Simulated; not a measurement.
The gradient vanishes at this geometry of SH2 (point group C2v).

```xyz
3

S      0.0000     0.0000    -0.6277
H      0.9708     0.0000     0.3138
H     -0.9708     0.0000     0.3138
```
Charge 0, spin multiplicity 1.

Problem. Minimum or saddle, according to PBE-D3(BJ)/def2-TZVP, restricted?

Solution. Minimum. Harmonic wavenumbers (cm⁻¹): 1170, 2629, 2646. The finite-difference Hessian keeps the D3 coordination weights fixed.
